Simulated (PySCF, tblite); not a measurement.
# A complex of fluoroform and hydrogen sulfide

A gas-phase complex of fluoroform and hydrogen sulfide; neutral, singlet. The structure comes from a short search (6 tight-binding starts) and was optimised by PBE0-D3(BJ)/def2-SVPD; another way of binding may lie lower.

This structure isn't a minimum: the optimisation stopped short of the minimum along a soft mode, which is imaginary here (36i cm⁻¹ by PBE0-D3(BJ)/def2-SVPD), and forces of up to 0.012 eV/Å are left. All values below rest on it.

Parts: 1 = fluoroform (FC(F)F), atoms 1–5; 2 = hydrogen sulfide (S), atoms 6–8.

```xyz
8

F     1.081   -1.019    0.002
C     0.191   -0.028    0.099
F    -0.991   -0.483   -0.316
F     0.084    0.315    1.383
H     0.516    0.829   -0.508
S     2.299    2.071   -2.178
H     3.104    2.512   -1.188
H     2.951    0.891   -2.262
```
(Å; atoms numbered from 1)

Contacts between parts, classed by geometry: H5···S6 2.740 Å (C–H hydrogen bond, 152°).

Interaction energies are complex less parts, with the parts frozen as they stand in it; counterpoise-corrected, in kcal/mol (PySCF).

Question: How strongly do the parts interact, level by level?

Answer: 
```tsv
level	interaction	superposition error removed
wB97M-D3(BJ)/def2-TZVPD	-1.89	-0.16
PBE0-D3(BJ)/def2-TZVPD	-2.23	-0.13
```

Question: What holds them together? Decompose the wB97M-D3(BJ)/def2-TZVPD energy: frozen parts, their antisymmetrised product, then relaxation.

Answer: electrostatic -3.4, Pauli repulsion +3.4, orbital relaxation -1.2, dispersion correction -0.8 kcal/mol, which sum to the value before the counterpoise correction; the Pauli term holds the exchange-correlation of the frozen density too. Of the attraction, 63 % is electrostatic, 22 % is orbital relaxation, 15 % is dispersion correction.

The parts were also relaxed and run alone, at the levels used for the complex: shieldings by PBE0/pcSseg-2; core levels by delta-SCF with SCAN, pcX-2 on the ionised atom and pcseg-1 elsewhere, spin-free X2C (2p3/2 is the spin-free 2p value less a third of a first-order spin-orbit splitting).

Question: How do these values change when the complex forms?

Answer: 
```json
{"property": "C2–H5 bond (Å)", "alone": "1.099", "in the complex": "1.099", "change": "0.000"}
{"property": "shielding of H5 (ppm)", "alone": "24.94", "in the complex": "23.70", "change": "-1.24"}
{"property": "shielding of S6 (ppm)", "alone": "704.4", "in the complex": "701.9", "change": "-2.6"}
{"property": "shielding of C2 (ppm)", "alone": "57.6", "in the complex": "57.1", "change": "-0.5"}
{"property": "F1 1s core level (eV)", "alone": "694.54", "in the complex": "694.25", "change": "-0.29"}
{"property": "C2 1s core level (eV)", "alone": "299.04", "in the complex": "298.49", "change": "-0.55"}
{"property": "S6 2p3/2 core level (eV)", "alone": "170.38", "in the complex": "170.75", "change": "+0.38"}
```

The 5 runs behind this took 7.6 min in all, one thread each of Arm Neoverse V2 on a shared host, launched as `OMP_NUM_THREADS=1 python cluster_run.py task.json out`.
